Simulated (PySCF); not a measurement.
# C₄H₇FO: spin-spin couplings at several levels of theory, part 2 of 4

PySCF 2.14.0. Atoms count from 0. Earlier steps stand in the parts before.

**5. Spin-spin couplings: KT2/pcJ-1**

Job settings and geometry (Å):

```
{"job": {"kind": "j", "xc": "KT2", "basis": "pcJ-1"}, "charge": 0, "multiplicity": 1}
C     -1.877746    -0.966900    -0.282274
C     -0.853042     0.135172    -0.186268
F     -1.103610     0.899879     0.936452
C      0.556375    -0.386117    -0.089420
C      1.682208     0.361659    -0.642859
O      1.148119    -0.762309    -1.310883
H     -1.832379    -1.608757     0.610960
H     -2.891189    -0.548623    -0.359335
H     -1.680829    -1.584103    -1.171464
H     -0.915515     0.794359    -1.070833
H      0.737489    -1.069689     0.753674
H      1.501613     1.332699    -1.122047
H      2.682493     0.229522    -0.211804
```

Method: KT2/pcJ-1 indirect spin-spin coupling, non-relativistic, gas phase.

Log:

```text
coarse grid: 10856 points
cycle   1  E = -336.6028875959  dE =  6.639e-01  |g| = 8.803e-01  |ddm| = 2.816e+00
cycle   2  E = -336.2368690042  dE =  3.660e-01  |g| = 1.666e+00  |ddm| = 2.071e+00
cycle   3  E = -336.7252542651  dE = -4.884e-01  |g| = 2.256e-01  |ddm| = 1.559e+00
cycle   4  E = -336.7348365112  dE = -9.582e-03  |g| = 8.520e-02  |ddm| = 2.091e-01
cycle   5  E = -336.7359637971  dE = -1.127e-03  |g| = 2.952e-02  |ddm| = 7.288e-02
cycle   6  E = -336.7361020335  dE = -1.382e-04  |g| = 8.573e-03  |ddm| = 2.684e-02
cycle   7  E = -336.7361168516  dE = -1.482e-05  |g| = 1.425e-03  |ddm| = 7.057e-03
cycle   8  E = -336.7361171296  dE = -2.780e-07  |g| = 9.358e-04  |ddm| = 1.957e-03
final grid: 105248 points
cycle   9  E = -336.8235676995  dE = -9.482e-04  |g| = 3.330e-02  |ddm| = 4.672e-02
cycle  10  E = -336.8232040534  dE =  3.636e-04  |g| = 5.626e-02  |ddm| = 5.691e-02
cycle  11  E = -336.8237131690  dE = -5.091e-04  |g| = 5.916e-03  |ddm| = 4.326e-02
cycle  12  E = -336.8237170448  dE = -3.876e-06  |g| = 3.180e-03  |ddm| = 6.059e-03
cycle  13  E = -336.8237190815  dE = -2.037e-06  |g| = 8.310e-04  |ddm| = 2.218e-03
cycle  14  E = -336.8237191986  dE = -1.171e-07  |g| = 1.614e-04  |ddm| = 6.837e-04
cycle  15  E = -336.8237192039  dE = -5.256e-09  |g| = 3.914e-05  |ddm| = 1.643e-04
cycle  16  E = -336.8237192042  dE = -3.067e-10  |g| = 1.714e-05  |ddm| = 5.003e-05
converged SCF energy = -336.8237192042

Indirect spin-spin couplings (Hz)
  i      j    bonds     total        FC       PSO       DSO        SD
  0 C    1 C    1     25.817    26.670    -1.107     0.255         -
  0 C    2 F    2     14.048    15.080    -1.963    -0.075     1.007
  0 C    3 C    2      1.587     1.715    -0.172     0.044         -
  0 C    4 C    3      3.154     3.252    -0.016    -0.082         -
  0 C    5 O    3      0.497     0.459     0.035     0.003         -
  0 C    6 H    1    127.378   125.643     1.016     0.720         -
  0 C    7 H    1    131.687   129.993     1.011     0.684         -
  0 C    8 H    1    126.158   124.412     1.049     0.696         -
  0 C    9 H    2      1.241     1.383    -0.033    -0.108         -
  0 C   10 H    3      2.735     2.714    -0.008     0.029         -
  0 C   11 H    4     -0.479    -0.444     0.224    -0.259         -
  0 C   12 H    4      0.919     0.949     0.320    -0.351         -
  1 C    2 F    1   -249.040  -294.662    22.346     0.877    22.399
  1 C    3 C    1     37.705    38.463    -1.102     0.345         -
  1 C    4 C    2     -1.017    -0.824    -0.204     0.010         -
  1 C    5 O    2     -1.877    -2.450     0.584    -0.012         -
  1 C    6 H    2     -7.338    -7.246    -0.091    -0.001         -
  1 C    7 H    2     -6.255    -6.110    -0.124    -0.022         -
  1 C    8 H    2      2.888     2.877    -0.034     0.045         -
  1 C    9 H    1    149.034   148.429    -0.734     1.338         -
  1 C   10 H    2      6.998     7.073    -0.075    -0.001         -
  1 C   11 H    3      1.983     2.065    -0.235     0.153         -
  1 C   12 H    3      0.014     0.070     0.332    -0.387         -
  2 F    3 C    2     22.772    26.343    -3.326     0.149    -0.394
  2 F    4 C    3     -0.567    -0.891     0.284    -0.089     0.129
  2 F    5 O    3     11.312     9.344     5.114     0.206    -3.353
  2 F    6 H    3      9.486     8.504     1.579    -0.193    -0.404
  2 F    7 H    3      5.472     4.620     1.516    -0.248    -0.417
  2 F    8 H    3     54.498    55.947     0.720    -2.045    -0.125
  2 F    9 H    2     50.774    46.300     9.215    -0.894    -3.847
  2 F   10 H    3     -1.334    -2.080     1.215    -0.173    -0.295
  2 F   12 H    4      2.955     2.979     1.110    -0.908    -0.226
  3 C    4 C    1     19.850    20.318    -0.712     0.244         -
  3 C    5 O    1     28.779    28.801     0.092    -0.115         -
  3 C    6 H    3      5.135     5.185    -0.218     0.168         -
  3 C    7 H    3     11.746    11.791     0.319    -0.365         -
  3 C    8 H    3     -0.018     0.038    -0.198     0.142         -
  3 C    9 H    2     -2.646    -2.633    -0.119     0.106         -
  3 C   10 H    1    176.808   175.912    -0.383     1.279         -
  3 C   11 H    2     -1.993    -2.083     0.349    -0.259         -
  3 C   12 H    2     -1.515    -1.581     0.343    -0.277         -
  4 C    5 O    1     28.833    28.948    -0.024    -0.090         -
  4 C    6 H    4     -0.374    -0.317     0.265    -0.322         -
  4 C    7 H    4      1.479     1.511     0.325    -0.357         -
  4 C    9 H    3      3.598     3.523    -0.055     0.130         -
  4 C   10 H    2     -0.100    -0.134     0.339    -0.305         -
  4 C   11 H    1    179.992   179.168    -0.134     0.958         -
  4 C   12 H    1    181.292   180.476    -0.100     0.916         -
  5 O    7 H    4      0.172     0.176    -0.160     0.157         -
  5 O    8 H    4     -0.464    -0.429     0.099    -0.133         -
  5 O    9 H    3     -0.826    -0.700    -0.076    -0.051         -
  5 O   10 H    2     -6.838    -6.058    -0.966     0.186         -
  5 O   11 H    2     -5.979    -5.167    -1.027     0.215         -
  5 O   12 H    2     -6.236    -5.412    -1.052     0.227         -
  6 H    7 H    2    -15.866   -16.009     2.516    -2.373         -
  6 H    8 H    2    -17.736   -17.880     2.493    -2.349         -
  6 H    9 H    3     16.768    16.895     2.611    -2.739         -
  6 H   10 H    4     -0.499    -0.568    -1.314     1.383         -
  7 H    8 H    2    -18.288   -18.416     2.589    -2.461         -
  7 H    9 H    3      5.491     5.564     0.120    -0.192         -
  7 H   10 H    4     -0.795    -0.729     1.477    -1.544         -
  7 H   11 H    5     -0.393    -0.312     0.861    -0.942         -
  7 H   12 H    5      0.183     0.265     1.332    -1.414         -
  8 H    9 H    3      1.544     1.590     0.119    -0.165         -
  8 H   10 H    4     -0.260    -0.179     0.302    -0.383         -
  8 H   12 H    5      0.191     0.271     1.178    -1.258         -
  9 H   10 H    3     10.481    10.588     2.628    -2.735         -
  9 H   11 H    4     -0.400    -0.512    -1.769     1.880         -
  9 H   12 H    4     -0.361    -0.303     1.587    -1.646         -
 10 H   11 H    3      1.780     1.852     2.775    -2.847         -
 10 H   12 H    3      3.558     3.659     0.143    -0.244         -
 11 H   12 H    2      7.642     7.567     2.900    -2.826         -
```

It took 26 s on 1 thread of Arm Neoverse V2, shared host; peak memory 0.82 GiB.

This run: J(C1,F2) -249.0 Hz, J(C4,H12) 181.3 Hz, J(C4,H11) 180.0 Hz (means over like pairs).

**6. Indirect couplings: PBE0/pcJ-1**

Same as in step 5 but for these lines:

```diff
@@ -1,2 +1,2 @@
-{"job": {"kind": "j", "xc": "KT2", "basis": "pcJ-1"}, "charge": 0, "multiplicity": 1}
+{"job": {"kind": "j", "xc": "PBE0", "basis": "pcJ-1"}, "charge": 0, "multiplicity": 1}
 C     -1.877746    -0.966900    -0.282274
```

Level: PBE0/pcJ-1 indirect spin-spin coupling, non-relativistic, gas phase.

Log:

```text
coarse grid: 10856 points
cycle   1  E = -331.1690397971  dE =  7.657e-01  |g| = 6.830e-01  |ddm| = 2.787e+00
cycle   2  E = -331.0703538797  dE =  9.869e-02  |g| = 1.038e+00  |ddm| = 1.104e+00
cycle   3  E = -331.2489532539  dE = -1.786e-01  |g| = 1.037e-01  |ddm| = 7.009e-01
cycle   4  E = -331.2505771094  dE = -1.624e-03  |g| = 5.146e-02  |ddm| = 9.204e-02
cycle   5  E = -331.2510110827  dE = -4.340e-04  |g| = 1.071e-02  |ddm| = 3.480e-02
cycle   6  E = -331.2510265998  dE = -1.552e-05  |g| = 4.023e-03  |ddm| = 9.292e-03
cycle   7  E = -331.2510297505  dE = -3.151e-06  |g| = 3.996e-04  |ddm| = 2.779e-03
final grid: 105248 points
cycle   8  E = -331.3034813742  dE = -1.359e-04  |g| = 1.182e-02  |ddm| = 2.147e-02
cycle   9  E = -331.3034479609  dE =  3.341e-05  |g| = 1.812e-02  |ddm| = 1.697e-02
cycle  10  E = -331.3035062584  dE = -5.830e-05  |g| = 1.637e-03  |ddm| = 1.068e-02
cycle  11  E = -331.3035067503  dE = -4.919e-07  |g| = 5.302e-04  |ddm| = 1.429e-03
cycle  12  E = -331.3035067987  dE = -4.837e-08  |g| = 1.946e-04  |ddm| = 4.209e-04
cycle  13  E = -331.3035068039  dE = -5.217e-09  |g| = 2.312e-05  |ddm| = 1.226e-04
cycle  14  E = -331.3035068040  dE = -9.118e-11  |g| = 5.304e-06  |ddm| = 2.112e-05
converged SCF energy = -331.3035068040

Indirect spin-spin couplings (Hz)
  i      j    bonds     total        FC       PSO       DSO        SD
  0 C    1 C    1     39.740    40.584    -1.098     0.254         -
  0 C    2 F    2     23.438    24.262    -1.585    -0.075     0.837
  0 C    3 C    2      1.046     1.172    -0.169     0.044         -
  0 C    4 C    3      3.589     3.680    -0.009    -0.083         -
  0 C    5 O    3      0.367     0.329     0.034     0.003         -
  0 C    6 H    1    125.535   123.755     1.052     0.727         -
  0 C    7 H    1    128.971   127.232     1.046     0.692         -
  0 C    8 H    1    124.379   122.597     1.079     0.703         -
  0 C    9 H    2     -0.617    -0.491    -0.017    -0.109         -
  0 C   10 H    3      2.662     2.644    -0.010     0.029         -
  0 C   11 H    4     -0.343    -0.308     0.224    -0.259         -
  0 C   12 H    4      0.717     0.745     0.323    -0.350         -
  1 C    2 F    1   -221.673  -271.180    26.268     0.877    22.362
  1 C    3 C    1     54.016    54.743    -1.071     0.344         -
  1 C    4 C    2     -0.985    -0.799    -0.196     0.010         -
  1 C    5 O    2     -3.347    -3.891     0.556    -0.012         -
  1 C    6 H    2     -7.344    -7.255    -0.088    -0.001         -
  1 C    7 H    2     -6.509    -6.373    -0.115    -0.021         -
  1 C    8 H    2      0.802     0.776    -0.019     0.045         -
  1 C    9 H    1    146.698   146.067    -0.708     1.339         -
  1 C   10 H    2      4.516     4.586    -0.069    -0.001         -
  1 C   11 H    3      2.194     2.280    -0.239     0.153         -
  1 C   12 H    3      0.368     0.420     0.335    -0.387         -
  2 F    3 C    2     34.573    37.871    -3.100     0.150    -0.348
  2 F    4 C    3     -0.202    -0.473     0.255    -0.089     0.105
  2 F    5 O    3      7.993     6.179     4.223     0.206    -2.615
  2 F    6 H    3      9.386     8.369     1.592    -0.189    -0.386
  2 F    7 H    3      6.356     5.376     1.624    -0.244    -0.400
  2 F    8 H    3     51.167    52.494     0.924    -2.042    -0.210
  2 F    9 H    2     52.046    47.089     9.390    -0.891    -3.542
  2 F   10 H    3     -0.582    -1.371     1.262    -0.171    -0.302
  2 F   11 H    4      0.207    -0.223     0.877    -0.117    -0.329
  2 F   12 H    4      1.806     1.770     1.129    -0.906    -0.187
  3 C    4 C    1     29.860    30.424    -0.808     0.243         -
  3 C    5 O    1     27.012    26.979     0.148    -0.115         -
  3 C    6 H    3      4.654     4.708    -0.222     0.169         -
  3 C    7 H    3     10.222    10.262     0.324    -0.364         -
  3 C    8 H    3      0.351     0.402    -0.192     0.142         -
  3 C    9 H    2     -4.019    -4.015    -0.109     0.106         -
  3 C   10 H    1    170.695   169.801    -0.388     1.283         -
  3 C   11 H    2     -2.314    -2.392     0.337    -0.259         -
  3 C   12 H    2     -1.939    -2.000     0.338    -0.277         -
  4 C    5 O    1     27.361    27.440     0.011    -0.090         -
  4 C    6 H    4     -0.251    -0.195     0.266    -0.322         -
  4 C    7 H    4      1.365     1.396     0.327    -0.357         -
  4 C    9 H    3      3.312     3.238    -0.056     0.130         -
  4 C   10 H    2     -0.703    -0.732     0.335    -0.306         -
  4 C   11 H    1    172.542   171.721    -0.141     0.963         -
  4 C   12 H    1    173.549   172.733    -0.105     0.921         -
  5 O    8 H    4     -0.393    -0.349     0.089    -0.133         -
  5 O    9 H    3     -0.777    -0.636    -0.090    -0.051         -
  5 O   10 H    2     -6.547    -5.798    -0.935     0.186         -
  5 O   11 H    2     -6.012    -5.219    -1.008     0.214         -
  5 O   12 H    2     -6.162    -5.356    -1.032     0.226         -
  6 H    7 H    2    -13.642   -13.768     2.489    -2.363         -
  6 H    8 H    2    -15.041   -15.167     2.467    -2.341         -
  6 H    9 H    3     13.409    13.532     2.614    -2.737         -
  6 H   10 H    4     -0.218    -0.289    -1.312     1.383         -
  7 H    8 H    2    -15.426   -15.537     2.563    -2.452         -
  7 H    9 H    3      4.762     4.833     0.119    -0.190         -
  7 H   10 H    4     -0.404    -0.340     1.477    -1.542         -
  7 H   11 H    5     -0.283    -0.201     0.859    -0.941         -
  8 H    9 H    3      1.618     1.665     0.116    -0.163         -
  8 H   10 H    4     -0.181    -0.099     0.298    -0.381         -
  9 H   10 H    3      8.619     8.722     2.630    -2.733         -
  9 H   11 H    4     -0.176    -0.288    -1.769     1.881         -
  9 H   12 H    4     -0.204    -0.145     1.585    -1.644         -
 10 H   11 H    3      1.554     1.629     2.769    -2.844         -
 10 H   12 H    3      3.250     3.361     0.131    -0.242         -
 11 H   12 H    2      4.584     4.515     2.886    -2.818         -
```

It took 33 s on 1 thread of Arm Neoverse V2, shared host; peak memory 0.91 GiB.

In short: J(C1,F2) -221.7 Hz, J(C4,H12) 173.5 Hz, J(C4,H11) 172.5 Hz (means over like pairs).

**7. Spin-spin couplings: B97-2/pcJ-1**

Same as in step 6 but for these lines:

```diff
@@ -1,2 +1,2 @@
-{"job": {"kind": "j", "xc": "PBE0", "basis": "pcJ-1"}, "charge": 0, "multiplicity": 1}
+{"job": {"kind": "j", "xc": "B97-2", "basis": "pcJ-1"}, "charge": 0, "multiplicity": 1}
 C     -1.877746    -0.966900    -0.282274
```

Level: B97-2/pcJ-1 indirect spin-spin coupling, non-relativistic, gas phase.

Log:

```text
coarse grid: 10856 points
cycle   1  E = -331.4214055750  dE =  7.407e-01  |g| = 7.225e-01  |ddm| = 2.792e+00
cycle   2  E = -331.2951989344  dE =  1.262e-01  |g| = 1.133e+00  |ddm| = 1.208e+00
cycle   3  E = -331.5097808085  dE = -2.146e-01  |g| = 1.119e-01  |ddm| = 7.864e-01
cycle   4  E = -331.5117606930  dE = -1.980e-03  |g| = 5.451e-02  |ddm| = 1.018e-01
cycle   5  E = -331.5122437176  dE = -4.830e-04  |g| = 1.211e-02  |ddm| = 3.753e-02
cycle   6  E = -331.5122647951  dE = -2.108e-05  |g| = 4.153e-03  |ddm| = 1.031e-02
cycle   7  E = -331.5122681772  dE = -3.382e-06  |g| = 4.462e-04  |ddm| = 2.940e-03
final grid: 105248 points
cycle   8  E = -331.5580244978  dE = -1.843e-04  |g| = 1.017e-02  |ddm| = 2.386e-02
cycle   9  E = -331.5580064035  dE =  1.809e-05  |g| = 1.420e-02  |ddm| = 1.328e-02
cycle  10  E = -331.5580362271  dE = -2.982e-05  |g| = 1.690e-03  |ddm| = 9.680e-03
cycle  11  E = -331.5580366545  dE = -4.274e-07  |g| = 8.191e-04  |ddm| = 1.411e-03
cycle  12  E = -331.5580367586  dE = -1.040e-07  |g| = 1.083e-04  |ddm| = 4.858e-04
cycle  13  E = -331.5580367607  dE = -2.126e-09  |g| = 3.442e-05  |ddm| = 9.905e-05
cycle  14  E = -331.5580367609  dE = -2.545e-10  |g| = 7.402e-06  |ddm| = 3.027e-05
converged SCF energy = -331.5580367609

Indirect spin-spin couplings (Hz)
  i      j    bonds     total        FC       PSO       DSO        SD
  0 C    1 C    1     38.811    39.656    -1.100     0.254         -
  0 C    2 F    2     21.599    22.392    -1.600    -0.075     0.882
  0 C    3 C    2      1.456     1.576    -0.164     0.044         -
  0 C    4 C    3      3.601     3.688    -0.005    -0.083         -
  0 C    5 O    3      0.299     0.263     0.033     0.003         -
  0 C    6 H    1    120.130   118.387     1.018     0.725         -
  0 C    7 H    1    123.177   121.473     1.015     0.690         -
  0 C    8 H    1    118.841   117.096     1.046     0.700         -
  0 C    9 H    2      0.080     0.204    -0.016    -0.109         -
  0 C   10 H    3      2.613     2.595    -0.011     0.029         -
  0 C   11 H    4     -0.316    -0.283     0.225    -0.259         -
  0 C   12 H    4      0.717     0.744     0.323    -0.350         -
  1 C    2 F    1   -215.870  -262.416    24.836     0.876    20.833
  1 C    3 C    1     52.443    53.168    -1.069     0.344         -
  1 C    4 C    2     -0.829    -0.647    -0.191     0.010         -
  1 C    5 O    2     -2.939    -3.479     0.551    -0.012         -
  1 C    6 H    2     -6.400    -6.310    -0.089    -0.001         -
  1 C    7 H    2     -5.717    -5.579    -0.116    -0.022         -
  1 C    8 H    2      1.482     1.460    -0.024     0.045         -
  1 C    9 H    1    139.895   139.282    -0.723     1.336         -
  1 C   10 H    2      4.916     4.987    -0.069    -0.002         -
  1 C   11 H    3      2.165     2.249    -0.237     0.153         -
  1 C   12 H    3      0.435     0.486     0.336    -0.387         -
  2 F    3 C    2     31.188    34.307    -3.037     0.150    -0.233
  2 F    4 C    3     -0.135    -0.389     0.254    -0.089     0.088
  2 F    5 O    3      7.944     6.100     4.065     0.206    -2.428
  2 F    6 H    3      9.493     8.489     1.556    -0.189    -0.362
  2 F    7 H    3      6.517     5.577     1.575    -0.244    -0.390
  2 F    8 H    3     49.459    50.736     0.932    -2.043    -0.165
  2 F    9 H    2     46.491    41.302     9.274    -0.894    -3.191
  2 F   10 H    3     -0.323    -1.107     1.234    -0.172    -0.278
  2 F   12 H    4      1.816     1.777     1.118    -0.907    -0.173
  3 C    4 C    1     28.401    28.963    -0.806     0.243         -
  3 C    5 O    1     26.009    25.988     0.135    -0.115         -
  3 C    6 H    3      4.523     4.575    -0.221     0.169         -
  3 C    7 H    3      9.830     9.870     0.325    -0.364         -
  3 C    8 H    3      0.335     0.384    -0.191     0.142         -
  3 C    9 H    2     -3.297    -3.293    -0.109     0.106         -
  3 C   10 H    1    163.361   162.481    -0.401     1.281         -
  3 C   11 H    2     -1.763    -1.837     0.333    -0.259         -
  3 C   12 H    2     -1.416    -1.473     0.333    -0.277         -
  4 C    5 O    1     26.198    26.270     0.019    -0.090         -
  4 C    6 H    4     -0.212    -0.157     0.267    -0.322         -
  4 C    7 H    4      1.339     1.370     0.327    -0.357         -
  4 C    9 H    3      3.302     3.230    -0.058     0.130         -
  4 C   10 H    2     -0.230    -0.256     0.332    -0.306         -
  4 C   11 H    1    166.177   165.371    -0.155     0.962         -
  4 C   12 H    1    166.976   166.174    -0.118     0.920         -
  5 O    8 H    4     -0.514    -0.472     0.091    -0.133         -
  5 O    9 H    3     -0.819    -0.679    -0.088    -0.051         -
  5 O   10 H    2     -5.933    -5.183    -0.936     0.186         -
  5 O   11 H    2     -5.368    -4.579    -1.003     0.215         -
  5 O   12 H    2     -5.515    -4.714    -1.027     0.227         -
  6 H    7 H    2    -11.661   -11.787     2.495    -2.368         -
  6 H    8 H    2    -12.904   -13.031     2.473    -2.346         -
  6 H    9 H    3     12.434    12.557     2.617    -2.739         -
  7 H    8 H    2    -13.275   -13.387     2.568    -2.457         -
  7 H    9 H    3      4.472     4.543     0.121    -0.192         -
  7 H   10 H    4     -0.257    -0.193     1.478    -1.542         -
  7 H   11 H    5     -0.241    -0.160     0.860    -0.941         -
  8 H    9 H    3      1.540     1.586     0.118    -0.164         -
  9 H   10 H    3      7.857     7.960     2.632    -2.734         -
 10 H   11 H    3      1.545     1.620     2.771    -2.846         -
 10 H   12 H    3      3.043     3.153     0.133    -0.243         -
 11 H   12 H    2      4.987     4.917     2.892    -2.822         -
```

It took 33 s on 1 thread of Arm Neoverse V2, shared host; peak memory 0.91 GiB.

Key values: J(C1,F2) -215.9 Hz, J(C4,H12) 167.0 Hz, J(C4,H11) 166.2 Hz (means over like pairs).

(Continued in part 3 of 4.)
